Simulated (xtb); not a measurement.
# SClO2F (sulfuryl chloride fluoride) at GFN1-xTB (hydrogen mass 1 u, md dump 20 fs, md temperature 300 K, md time 0.2 ps)

We compute a short trajectory of SClO2F (sulfuryl chloride fluoride). 

The calculation is run with xtb 6.7.1 later snapshot.

4 further runs of the same task are left out: 4 set aside as unsound or not needed.

### Step 1. Starting point

SClO2F has 5 atoms, charge 0, and is taken as a singlet. As SMILES, `O=S(=O)(F)Cl`. Geometry: optimised at GFN1-xTB. The run starts from this shape.

Bond lengths: O1–S2 1.415 Å, S2–O3 1.415 Å, S2–F4 1.591 Å, S2–Cl5 1.943 Å. Angles: O1–S2–O3 120.7°, O1–S2–F4 105.8°, O1–S2–Cl5 111.1°, O3–S2–F4 105.8°, O3–S2–Cl5 111.1°, F4–S2–Cl5 99.8°.

### Step 2. Molecular dynamics at GFN1-xTB (hydrogen mass 1 u, md dump 20 fs, md temperature 300 K, md time 0.2 ps)

Contents of xtb.inp:

```
$md
   temp=300
   time=0.2
   step=0.25
   dump=20
   hmass=1
   shake=0
   nvt=false
$end
```

Contents of geom.xyz:

```xyz
5

O     -0.11268000    -0.17476200     1.49713500
S      0.10576000    -0.10241600     0.10061800
O      1.15483600    -0.83371200    -0.50589400
F     -1.23532900    -0.62875600    -0.57486800
Cl     0.08740400     1.73965700    -0.51700200
```

Command:

```
xtb geom.xyz --gfn 1 --input xtb.inp --md > out.txt 2> xtb.err
```

What it wrote:

```text
* xtb version 6.7.1
[...]
          :  # basis functions                  32          :
[...]
          :  # electrons                        32          :
[...]
          :  Hamiltonian                  GFN1-xTB          :
[...]
          :  net charge                          0          :
          :  unpaired electrons                  0          :
[...]
   *** convergence criteria satisfied after 11 iterations ***
[...]
         ::                     SUMMARY                     ::
         :::::::::::::::::::::::::::::::::::::::::::::::::::::
         :: total energy             -22.391328243333 Eh    ::
         :: gradient norm              0.000020580340 Eh/a0 ::
         :: HOMO-LUMO gap              5.151899461351 eV    ::
         ::.................................................::
         :: SCC energy               -22.467231899138 Eh    ::
         :: -> electrostatic           0.059217157662 Eh    ::
         :: repulsion energy           0.077602182880 Eh    ::
         :: dispersion energy         -0.001698527074 Eh    ::
         :: halogen bond corr.         0.000000000000 Eh    ::
         :: add. restraining           0.000000000000 Eh    ::
         :: total charge               0.000000000000 e     ::
         :::::::::::::::::::::::::::::::::::::::::::::::::::::
[...]
        16        2.0000           -0.5250859             -14.2883 (HOMO)
        17                         -0.3357571              -9.1364 (LUMO)
[...]
     #   Z sym  total        # sym  WBO       # sym  WBO       # sym  WBO
 ---------------------------------------------------------------------------
     1   8      2.156 --     2      1.755     3      0.153     5      0.144
                             4      0.104
     2  16      5.381 --     1      1.755     3      1.755     5      0.940
                             4      0.931
     3   8      2.156 --     2      1.755     1      0.153     5      0.144
                             4      0.104
     4   9      1.226 --     2      0.931     1      0.104     3      0.104
     5  17      1.315 --     2      0.940     1      0.144     3      0.144
 ---------------------------------------------------------------------------
[...]
          | TOTAL ENERGY              -22.391328243333 Eh   |
          | GRADIENT NORM               0.000020580340 Eh/α |
          | HOMO-LUMO GAP               5.151899461351 eV   |
           -------------------------------------------------
[...]
```

Standard error:

```text
normal termination of xtb
```

Run time: 2.3 s. Hardware: 1 thread of Arm Neoverse V2, shared host.

The path in brief:

```
step  potential energy change (eV)
   0                        0.0000
   1                        0.2434
   2                        0.1215
   3                        0.2543
   4                        0.0915
   5                        0.2504
   6                        0.0586
   7                        0.1629
   8                        0.0973
   9                        0.2302
```

### Step 3. Summary of results

At GFN1-xTB (hydrogen mass 1 u, md dump 20 fs, md temperature 300 K, md time 0.2 ps):

| quantity | value |
| --- | --- |
| potential energy of the last frame | -22.38287 Eh |
